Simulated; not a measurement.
## Counterpoise correction, worked out

The pair of H$_{2}$S (SMILES S, atoms 1–3) and CO$_{2}$ (SMILES O=C=O, atoms 4–6), both closed shells, in one local arrangement (a lower one may exist), relaxed at PBE0-D4/def2-TZVP:

| atom | x (Å) | y (Å) | z (Å) |
| --- | --- | --- | --- |
| S1 | 0.4414 | -0.5543 | -1.5437 |
| H2 | 0.6661 | 0.7223 | -1.8894 |
| H3 | -0.8534 | -0.4822 | -1.8869 |
| O4 | -0.9972 | -0.6063 | 1.7734 |
| C5 | -0.0829 | 0.1025 | 1.7655 |
| O6 | 0.8260 | 0.8181 | 1.7810 |

Computed with an electronic-structure code (basis: def2-TZVPPD); correlated methods freeze the cores.

CCSD(T) total energies in eV:

| system | geometry | basis functions | energy |
| --- | --- | --- | --- |
| pair | pair | all | -15980.51851 |
| H$_{2}$S | as in the pair | all (partner as ghosts) | -10855.53970 |
| CO$_{2}$ | as in the pair | all (partner as ghosts) | -5124.91962 |
| H$_{2}$S | as in the pair | its own | -10855.52976 |
| CO$_{2}$ | as in the pair | its own | -5124.91465 |
| H$_{2}$S | free (PBE0-D4 minimum) | its own | -10855.52983 |
| CO$_{2}$ | free (PBE0-D4 minimum) | its own | -5124.91574 |

(1) Work out the interaction energy with and without the counterpoise correction, the superposition error, and the binding energy from the relaxed fragments.

T1 diagnostic: at most 0.019.

## Answers

(1) Without correction: -15980.51851 − (-10855.52976) − (-5124.91465) = -0.07410 eV.
With correction (each fragment in the whole basis): -15980.51851 − (-10855.53970) − (-5124.91962) = -0.05919 eV = -1.36 kcal/mol.
The superposition error is the difference, 0.01491 eV, 20 % of the uncorrected value: each fragment borrows its partner's functions.
Deformation from the free shapes: 0.00007 eV for H$_{2}$S and 0.00109 eV for CO$_{2}$.
Binding energy from relaxed fragments: -0.05919 + 0.00007 + 0.00109 = -0.05803 eV = -1.34 kcal/mol (electronic, without zero-point energy; negative means bound). For comparison, the corrected interaction energy by CCSD(T) at an estimated basis limit (MP2 extrapolated from triple and quadruple zeta, plus CCSD(T) − MP2 in triple zeta) is -0.072 eV; triple zeta with the correction binds less.

For scale, one of the runs: CCSD(T)/def2-TZVPPD, 202 basis functions, launched by `dft run in.yaml --threads 4 --pin off --events-out ev --progress --plain --max-ram 9574MiB`. The run took 27 s on 4 CPU threads of an Intel Xeon Platinum 8488C (shared host), with 2.6 GiB of host memory at its peak.
